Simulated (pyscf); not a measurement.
Elementary routes open to H₃C–GeH₃ (SMILES [CH3][GeH3]) + H• (SMILES [H]) in the gas phase (doublet surface):
A. CH₄ (SMILES C) + GeH₃• (SMILES [GeH3]) (C–Ge broken; C–H formed)
B. GeH₄ (SMILES [GeH4]) + CH₃• (SMILES [CH3]) (C–Ge broken; Ge–H formed)

PySCF, gas phase, ωB97X-D3(BJ)/def2-SVP geometries. MP2 and CC: frozen core, UHF for open shells. ΔMP2 is the change of the MP2 total energy from the triple- to the quadruple-zeta basis.

Rank the routes by free-energy barrier at 900 K, lowest first, for CCSD(T)/def2-TZVPP + ΔMP2(QZVPP) energies (ideal gas, 1 atm, RRHO with modes under 100 cm⁻¹ raised to 100, one conformer, R ln 2 for chiral ones without a mode under 150 cm⁻¹).

B (33.9 kcal/mol), A (43.2 kcal/mol)

Route B is the fastest of these, ahead of the next by 9.3 kcal/mol. The most stable products are those of A (ΔG = -29.8 kcal/mol), whose barrier is 9.3 kcal/mol higher: the kinetic and the thermodynamic product differ. At 298 K B is still the fastest. Under all of these lies the exit to H₃C–GeH₂• + H₂ (+2.9 kcal/mol at ωB97M-D3(BJ), an energy barrier without the entropy term, so not to be set directly against the free-energy barriers above). Only these routes are compared; each barrier is that of the saddle found, and lower ones may exist. The CCSD(T) − MP2 part came from the unnamed code, without density fitting, on the same reference. The frozen core leaves the outer d or s,p core shells of the metals and heavy elements correlated in the MP2 and CC values, and def2-TZVPP describes them poorly, which can shift differences by a few kcal/mol. Elements up to Kr have no core potential and no relativistic terms here.
